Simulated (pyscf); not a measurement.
**Multi-bond step: cyclic H₁₀Si₅ (SMILES [SiH2]1[SiH2][SiH2][SiH2][SiH2]1) → cyclic H₈Si₅ (SMILES [Si]1[SiH2][SiH2][SiH2][SiH2]1) [singlet] + H₂**

Gas phase, singlet surface, charge 0. Bonds broken: Si1–H6, Si1–H7, Si2–H8. Bonds formed: Si2–H7, H6–H8. Single points on ωB97X-D3(BJ)/def2-SVP structures (PySCF, gas phase).

Transition state (Å):

```xyz
15

Si     1.2125     1.8783    -1.2537
Si     0.0844     1.9361     0.8209
Si    -1.8045     0.5777     1.1675
Si    -1.2043    -1.0519    -0.3900
Si    -0.3881     0.3596    -2.0694
H      0.0474     3.2296    -0.2727
H      2.3359     0.9924    -0.7697
H     -0.6468     3.3899     0.4019
H      0.7767     2.5719     1.9768
H     -1.8994     0.1830     2.6025
H     -3.0235     1.3355     0.7597
H     -0.1064    -1.8597     0.2250
H     -2.3486    -1.9426    -0.7444
H      0.0957    -0.4098    -3.2559
H     -1.5991     1.1354    -2.4997
```

One imaginary mode, 1026i cm⁻¹; descent along it reached the reactant on one side and, on the other, H₂ beside a ring in which H7 still bridges Si1 and Si2 (1.867 and 1.630 Å). The open silylene named as product follows once H7 settles on Si2; reaction energies below are for that silylene and H₂, each relaxed alone.

```tsv
bond	change	reactant side (Å)	saddle	product side
Si1–H6	breaks	1.492	2.036	4.1
Si1–H7	breaks	1.495	1.510	1.867
Si2–H8	breaks	1.494	1.680	3.1
Si2–H7	forms	3.2	2.9	1.630
H6–H8	forms	3.5	0.981	0.761
```

Electronic energies relative to the reactant's lowest minimum found (eV):

```csv
level,barrier,reaction energy,reverse barrier
ωB97X-D3(BJ)/def2-TZVP,3.40,+2.49,0.91
PBE/def2-TZVP,2.82,+2.26,0.57
r²SCAN/def2-TZVP,3.06,+2.46,0.60
B3LYP-D3(BJ)/def2-TZVP,3.20,+2.34,0.86
PBE0-D3(BJ)/def2-TZVP,3.07,+2.46,0.61
M06-2X/def2-TZVP,3.22,+2.30,0.92
ωB97M-D3(BJ)/def2-TZVP,3.24,+2.34,0.90
HF/def2-TZVP,4.21,+2.58,1.63
```

With ωB97M-D3(BJ)/def2-TZVP energies and thermal terms (ideal gas, 1 atm, RRHO with modes under 100 cm⁻¹ raised to 100, one conformer, R ln 2 for rigid chiral ones), in eV:

```tsv
T (K)	ΔH‡	ΔG‡	ΔH	ΔG
298	3.14	3.14	+2.22	+1.85
600	3.13	3.14	+2.24	+1.46
900	3.11	3.15	+2.23	+1.06
1200	3.09	3.17	+2.21	+0.68
```

At the saddle there is also a short H–Si contact that neither side keeps. cyclic H₈Si₅ (SMILES [Si]1[SiH2][SiH2][SiH2][SiH2]1) [singlet] lies 0.35 eV over its isomer cyclic H₈Si₅ (SMILES [SiH]1=[SiH][SiH2][SiH2][SiH2]1), and others may lie lower still (electronic energy, ωB97M-D3(BJ)). One saddle was located; it need not be the lowest between these sides.
